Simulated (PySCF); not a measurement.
Gas-phase reaction: AlH2Cl + NH3 + 2 Cl2 = AlCl2NH2 + 3 HCl

Computed with PySCF and rigid-rotor harmonic-oscillator thermochemistry at 1 bar. † marks an energy on the PBE0/def2-TZVP geometry and frequencies; other levels use their own. MP2 and CCSD(T) freeze the core. 6-31G* has spherical d functions here. All species are closed-shell singlets. B3LYP is the form with VWN-RPA correlation. AlH2Cl, AlCl2NH2: computed as isolated molecules; such fragments, hydroxides, amides, oligomers or adducts are transient or little studied in the gas. MP2 isn't extrapolated to the basis-set limit; its ΔH°(298 K) is -673.4 kJ in def2-SVP and -644.8 kJ in def2-TZVPP. CCSD(T) isn't extrapolated to the basis-set limit; its ΔH°(298 K) is -641.4 kJ in def2-SVP and -619.4 kJ in def2-TZVPP. The harmonic model lacks anharmonicity and excited electronic states, which grow with temperature; levels with a mode under 35 cm⁻¹ are left out.

```
level                ΔE electronic, kJ  ΔH°(298 K), kJ  ΔS°(298 K), J/K  ΔG°(1200 K), kJ
-------------------  -----------------  --------------  ---------------  ---------------
B3LYP/6-31G*                      -568            -570               -9             -570
BLYP/def2-TZVP†                   -547            -548               -8             -550
CCSD(T)/def2-TZVPP†               -618            -619               -8             -620
MP2/def2-SVP†                     -672            -673               -8             -674
PBE/def2-SVP                      -585            -585               -9             -585
PBE0/def2-SVP†                    -623            -624               -8             -625
LDA/def2-TZVP†                    -576            -577               -8             -578
ωB97M-V/def2-TZVP†                -592            -593               -8             -594
ωB97X-V/def2-TZVP†                -594            -595               -8             -596
```
ΔH° is lowest at MP2/def2-SVP† and highest at BLYP/def2-TZVP†. No reference value is set beside these.
